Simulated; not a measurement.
Program: an electronic-structure code.

Input file:

```yaml
crystal:
  periodic: [false, false, false]
  atoms:
    - { symbol: O, position_ang: [0.40204, -1.92297, 0.14831] }
    - { symbol: B, position_ang: [0.43317, -0.61833, 0.23312] }
    - { symbol: Si, position_ang: [-0.20043, 1.07663, -0.06458] }
    - { symbol: H, position_ang: [-0.31113, -2.41273, -0.27588] }
    - { symbol: H, position_ang: [0.42358, 1.96514, -1.04295] }
    - { symbol: H, position_ang: [-0.74722, 1.91225, 1.00198] }
basis:
  gaussian: { orbitals: cc-pVDZ }
hamiltonian:
  xc: pbe
neb:
  order_check: false
  images: 7
  f_tol: 0.05
  max_iterations: 8
  final_atoms:
    - { symbol: O, position_ang: [0.40204, -1.92297, 0.14831] }
    - { symbol: B, position_ang: [0.43317, -0.61833, 0.23312] }
    - { symbol: Si, position_ang: [1.14563, 0.99184, 0.74567] }
    - { symbol: H, position_ang: [-0.31113, -2.41273, -0.27588] }
    - { symbol: H, position_ang: [0.56151, 1.77491, 1.83271] }
    - { symbol: H, position_ang: [1.73478, 1.93152, -0.20548] }
  initial_path:
    images:
      - { positions_ang: [[0.40204, -1.92297, 0.14831], [0.43317, -0.61833, 0.23312], [-0.20043, 1.07663, -0.06458], [-0.31113, -2.41273, -0.27588], [0.42358, 1.96514, -1.04295], [-0.74722, 1.91225, 1.00198]] }
      - { positions_ang: [[0.30233086, -1.92369662, 0.17898867], [0.37707752, -0.62235178, 0.24521964], [-0.21097322, 1.08680377, -0.05330253], [-0.18035814, -2.4327515, -0.32680623], [0.40437422, 1.94405379, -1.06160456], [-0.69244123, 1.94793234, 1.01750501]] }
      - { positions_ang: [[0.20262171, -1.92442324, 0.20966735], [0.32098503, -0.62637357, 0.25731929], [-0.22151645, 1.09697754, -0.04202507], [-0.04958627, -2.452773, -0.37773246], [0.38516843, 1.92296759, -1.08025911], [-0.63766246, 1.98361469, 1.03303001]] }
      - { positions_ang: [[0.10291257, -1.92514986, 0.24034602], [0.26489255, -0.63039535, 0.26941893], [-0.23205967, 1.10715131, -0.0307476], [0.08118559, -2.4727945, -0.4286587], [0.36596265, 1.90188138, -1.09891367], [-0.58288369, 2.01929703, 1.04855502]] }
      - { positions_ang: [[0.00320343, -1.92587649, 0.27102469], [0.20880006, -0.63441714, 0.28151858], [-0.2426029, 1.11732508, -0.01947014], [0.21195746, -2.492816, -0.47958493], [0.34675687, 1.88079517, -1.11756823], [-0.52810492, 2.05497937, 1.06408002]] }
      - { positions_ang: [[0.10291257, -1.92514986, 0.24034602], [0.26489255, -0.63039535, 0.26941893], [0.10445533, 1.08595381, 0.1718149], [0.08118559, -2.4727945, -0.4286587], [0.40044515, 1.85432388, -0.37999867], [0.03761631, 2.02411453, 0.74669002]] }
      - { positions_ang: [[0.20262171, -1.92442324, 0.20966735], [0.32098503, -0.62637357, 0.25731929], [0.45151355, 1.05458254, 0.36309993], [-0.04958627, -2.452773, -0.37773246], [0.45413343, 1.82785259, 0.35757089], [0.60333754, 1.99324969, 0.42930001]] }
      - { positions_ang: [[0.30233086, -1.92369662, 0.17898867], [0.37707752, -0.62235178, 0.24521964], [0.79857178, 1.02321127, 0.55438497], [-0.18035814, -2.4327515, -0.32680623], [0.50782172, 1.80138129, 1.09514044], [1.16905877, 1.96238484, 0.11191001]] }
      - { positions_ang: [[0.40204, -1.92297, 0.14831], [0.43317, -0.61833, 0.23312], [1.14563, 0.99184, 0.74567], [-0.31113, -2.41273, -0.27588], [0.56151, 1.77491, 1.83271], [1.73478, 1.93152, -0.20548]] }
  spring: -5.0
```

Launched with:

```bash
$ dft run input.yaml --threads 1 --pin off --max-ram 2048MiB --backend cpu --events-out ev --progress --plain --runs-dir out
```

Problem. What does the program answer?

Solution. The program refused the input.

```
Error: invalid value for `neb.spring`: must be finite and > 0; got -5 eV/Å²
```

Timing: the PBE/cc-pVDZ path search behind this (6 atoms in its input) lasted 0.09 s of wall time on one thread of AMD EPYC (Zen 3). The host was shared, and the program was a development build.
